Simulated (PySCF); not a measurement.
Gas-phase reaction: 2 trisilylamine + 2 (CH₃)₃SiH → 2 CH₂NH + C₄H₈ (1-butene) + 4 Si₂H₆

Method: PySCF energies plus ideal-gas RRHO corrections (1 bar). S°(298 K) at PBE0/def2-TZVP differs from the NASA 1993 table for C₄H₈ (1-butene) (-15 J/mol/K); whether the harmonic model or the table's entry is off was not settled. † marks an energy on the PBE0/def2-TZVP geometry and frequencies; other levels use their own. MP2 and CCSD(T) freeze the core. 6-31G* has spherical d functions here. All species are closed-shell singlets. CH₂NH: computed as isolated molecules; such fragments, hydroxides, amides, oligomers or adducts are transient or little studied in the gas. MP2 isn't extrapolated to the basis-set limit; its ΔH°(298 K) is 896.5 kJ in def2-SVP and 1003.1 kJ in def2-TZVPP. CCSD(T) isn't extrapolated to the basis-set limit. The harmonic model lacks anharmonicity and excited electronic states, which grow with temperature; levels with a mode under 35 cm⁻¹ are left out. Internal rotation in trisilylamine, (CH₃)₃SiH, C₄H₈ (1-butene), Si₂H₆ is treated as a harmonic vibration of one conformer, which makes the entropy rough.

ΔH° and ΔS° at 298 K: CCSD(T)/def2-SVP† 805 kJ, 447 J/K; HF/6-31G* 830 kJ, 459 J/K; M06-2X/def2-TZVP† 991 kJ, 447 J/K; MP2/def2-SVP† 897 kJ, 447 J/K.

Question: With the heat capacities included, give log10 K (1 bar) at 600, 1000, 1200, 1600, 1800 K from CCSD(T)/def2-SVP†, HF/6-31G*, M06-2X/def2-TZVP†, MP2/def2-SVP†.

Answer: 
```csv
T (K),CCSD(T)/def2-SVP†,HF/6-31G*,M06-2X/def2-TZVP†,MP2/def2-SVP†
600,-47.0,-48.5,-63.1,-54.9
1000,-19.5,-20.1,-29.1,-24.2
1200,-12.7,-13.1,-20.8,-16.7
1600,-4.4,-4.5,-10.4,-7.3
1800,-1.6,-1.7,-7.0,-4.3
```
